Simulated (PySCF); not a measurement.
# Calculated NMR parameters of CCCF

```yaml
Formula: C3H7F
SMILES: CCCF
InChI: InChI=1S/C3H7F/c1-2-3-4/h2-3H2,1H3
Point_group_of_the_computed_structure: Cs
Degrees_of_unsaturation: 0
Carbon_signals: 3
Proton_signals: 3
```

Structure with atom numbers: `[CH3:1][CH2:2][CH2:3][F:4]` (H(Xn): hydrogen on atom n).

How the numbers were obtained: J: B3LYP/pcJ-1 (spin–dipole term only in couplings to heteroatoms), coordinates at the GFN2-xTB level, PBE0/pcSseg-1 with gauge-including orbitals, in PySCF 2.14 (a single conformation, one averaged value for each set of equivalent atoms, non-relativistic Hamiltonian, isolated molecule).

Referencing at the same level of theory: TMS for 1H (31.72 ppm) and 13C (186.93 ppm); 19F (170.95 ppm) vs CFCl3.

| carbon | δC, type | δH (multiplicity, J in Hz) | HMBC from (abs. J ≥ 3 Hz) | span of the C tensor (ppm) |
| --- | --- | --- | --- | --- |
| C1 | 9.6, CH3 | 0.86 (t, 8.1) | H(C2) | 17 |
| C2 | 28.1, CH2 | 1.84 (qdt, 8.1, 7.7, 7.7) | H(C1) | 27 |
| C3 | 88.9, CH2 | 4.63 (dt, 52.7, 7.7) | H(C2), H(C1) | 102 |

Other nuclei:
| atoms | nucleus | environment | δ (ppm) | σ (ppm) |
| --- | --- | --- | --- | --- |
| F4 | 19F | fluorine on an sp3 carbon | -241.6 | 412.6 |

Selected couplings (Hz, signed; the shortest-range and largest first, 30 at most; isotopes 13C, 19F, 1H): 1J(C3,F4) -224.1, 1J(C3,H(C3)) 152.2, 1J(C2,H(C2)) 135.6, 1J(C1,H(C1)) 132.3, 1J(C2,C3) 38.0, 1J(C1,C2) 33.0, 2J(F4,H(C3)) 52.7, 2J(C2,F4) 17.5, 2J(C1,C3) 3.2, 3J(C1,F4) 11.4, 3J(H(C1),H(C2)) 8.1, 3J(F4,H(C2)) 7.7, 3J(H(C2),H(C3)) 7.7.

- Carbon types of the structure: 2 × CH2, 1 × CH3, which accounts for all hydrogens.
- δC 88.9: sp3 CH2 bonded to F; pulled downfield by the heteroatom.
- δC 28.1: sp3 CH2; aliphatic region, no heteroatom directly attached.
- δC 9.6: methyl carbon; a saturated carbon with 1 carbon neighbour and no heteroatom attached.
- δH 4.63: hydrogen on an sp3 CH2 bonded to F; its carbon carries F, hence the downfield position.
- δH 0.86: hydrogen on a methyl carbon; far from electronegative atoms and π systems.
- The protons at 0.86 and 1.84 share a coupling of 8.1 Hz (vicinal).
- The protons at 1.84 and 4.63 share a coupling of 7.7 Hz (vicinal).

Common functionals overestimate the size of one-bond C–F couplings by tens of Hz; these are unscaled. Multiplet labels drop couplings under 1 Hz and merge nearly equal ones. Unscaled 3J(H,H) at this level run about 10 % above measured values. Shifts are as computed. Against solution values, carbons near 30 ppm lie about +3 ppm off and those near 130 ppm about +5 ppm. Of 1211 compounds with measured shifts, 218 miss one by over three times the rms of a fit or turn the order of signals round; such compounds aren't used in these exercises. Unscaled 19F shifts against computed CFCl3 carry errors that often reach 10 to 50 ppm. Chain 3J(H,H) values assume equally populated staggered rotamers: (2 J gauche + J anti)/3. 3J across rotatable bonds or in flexible rings reflects this conformer alone.

Wall-clock times with 11 atoms in the input: PBE0/pcSseg-1 NMR shielding, 5.9 s; B3LYP/pcJ-1 indirect spin-spin coupling, 12 s. They ran on one thread (processor not recorded). This isn't a like-for-like benchmark.
